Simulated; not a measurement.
Input file:

```yaml
crystal:
  periodic: [false, false, false]
  atoms:
    - {symbol: C, position_ang: [0.000000, -1.333040, -0.111610]}
    - {symbol: Ge, position_ang: [0.000000, 0.098128, 1.246869]}
    - {symbol: Ge, position_ang: [0.000000, 0.122284, -1.228415]}
basis:
  gaussian: {orbitals: 6-31G}
magnetization: {spin_polarized: false}
hamiltonian: {xc: {name: r2SCAN}}
correlation: {method: ccsd_t, electrons: outside_noble_gas, diis_vectors: 2}
```

```sh
$ dft run in.yaml --threads 1 --pin off --events-out ev --progress --plain --max-ram 2393MiB
```

Output:

```
627 factors; integrals over basis functions are off by at most 4.8e-4 eV
mean field evaluation 1: about -114035.7931 eV, gradient 6.8e1 eV
mean field evaluation 2: about -114035.7986 eV, gradient 6.8e1 eV
mean field evaluation 4: about -114037.9361 eV, gradient 5.8e1 eV
mean field evaluation 8: about -114048.4997 eV, gradient 4.9e0 eV
mean field evaluation 16: about -114048.5797 eV, gradient 1.1e-3 eV
mean field evaluation 32: about -114037.3603 eV, gradient 2.4e1 eV
mean field -114048.57968978 eV, -4191.2079986956 hartree, gradient 4.6e-6 eV, S^2 0.000000; 0 other end points of the search recorded, 0 dependent functions left out; unrestricted orbitals would lower it
mean field evaluation 64: about -113955.4079 eV, gradient 1.0e-2 eV
unrestricted determinant -113955.40790120 eV, -4187.7839986194 hartree, S^2 1.0648
29 core orbitals not correlated: weight in the atoms' cores, before any rotation towards them, 0.995 or more for the frozen orbitals, at most 0.003 for the correlated occupied ones
reference -113954.18029757 eV, -4187.7388850179 hartree; 6, 6 occupied and 32, 32 virtual orbitals, 627 factors
second order -6.67847744 eV of doubles, -0.33577600 eV of singles
cycle   1  -5.72561847 eV  change     1.3e0 eV  update   1.7e-1
cycle   2  -6.28170064 eV  change   -5.6e-1 eV  update   6.8e-2
cycle   3  -6.38430122 eV  change   -1.0e-1 eV  update   2.4e-2
cycle   4  -6.40846846 eV  change   -2.4e-2 eV  update   1.2e-2
cycle   5  -6.43984329 eV  change   -3.1e-2 eV  update   6.3e-3
cycle   6  -6.43081857 eV  change    9.0e-3 eV  update   2.7e-3
cycle   7  -6.43474547 eV  change   -3.9e-3 eV  update   1.3e-3
cycle   8  -6.43254283 eV  change    2.2e-3 eV  update   6.7e-4
cycle   9  -6.43230331 eV  change    2.4e-4 eV  update   4.2e-4
cycle  10  -6.43160675 eV  change    7.0e-4 eV  update   2.7e-4
cycle  11  -6.43151059 eV  change    9.6e-5 eV  update   1.4e-4
cycle  12  -6.43149550 eV  change    1.5e-5 eV  update   8.8e-5
cycle  13  -6.43147020 eV  change    2.5e-5 eV  update   4.9e-5
cycle  14  -6.43146325 eV  change    7.0e-6 eV  update   2.8e-5
cycle  15  -6.43146211 eV  change    1.1e-6 eV  update   1.9e-5
cycle  16  -6.43145937 eV  change    2.7e-6 eV  update   1.1e-5
perturbative correction -0.53220836 eV, -0.0195582965 hartree
Total energy: -113961.14396529 eV, -4187.9947950867 hartree
```

Ran on 1 thread of Intel Xeon Platinum 8259CL, shared host: 10 s wall, 0.21 GiB peak host memory.
